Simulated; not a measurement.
Calculated with an electronic-structure code (gas phase, PBE0-D4/def2-TZVP geometries, no zero-point term in ΔE). CCSD(T)/CBS is the MP2 limit (def2-TZVPP, def2-QZVPP) plus CCSD(T) − MP2 in def2-TZVPP, frozen cores. This one scheme is used for every species. Double bonds are as drawn, so ΔE can hold a change between cis and trans. DFT in def2-TZVPP. One conformer a species, not always the lowest.

`C/C=C/C(F)F` + H–F → `F/C=C/C(F)F` + CH₄  (substitution at a C–C bond)

```
      species  revPBE-D4 energy (Eh)
`C/C=C/C(F)F`             -355.76210
          H–F             -100.45779
`F/C=C/C(F)F`             -415.68348
          CH₄              -40.52299
```

Question: Work out ΔE.

Answer: ΔE = (-415.68348) + (-40.52299) − (-355.76210) − (-100.45779) = 0.01342 Eh = +35.2 kJ/mol. CCSD(T)/CBS gives +48.7 kJ/mol.

Largest T1 diagnostic among the species: 0.012.

The D4 term adds +5.3 kJ/mol with B3LYP and +3.0 kJ/mol with PBE0; it sums over pairs of atoms, weighted by their polarisabilities, and B3LYP, whose exchange is more repulsive, gets the larger term. In def2-TZVPP, CCSD(T) changes the Hartree–Fock value by +14.4 kJ/mol (the triples alone add +0.4 kJ/mol) and MP2 changes it by +23.0 kJ/mol.

B3LYP here is the variant with VWN-RPA as its local correlation; programs differ in this.

Wall-clock times of runs on species here (2 to 12 atoms): revPBE-D4/def2-TZVPP single point (4 runs), 0.15 to 2.1 s each; CCSD(T)/def2-TZVPP single point (4 runs), 0.25 s to 5.3 min each. They ran on 2 to 4 threads of Arm Neoverse V1 or Arm Neoverse V2 (where recorded). Some hosts were shared, so the times are rough. The program was a development build.
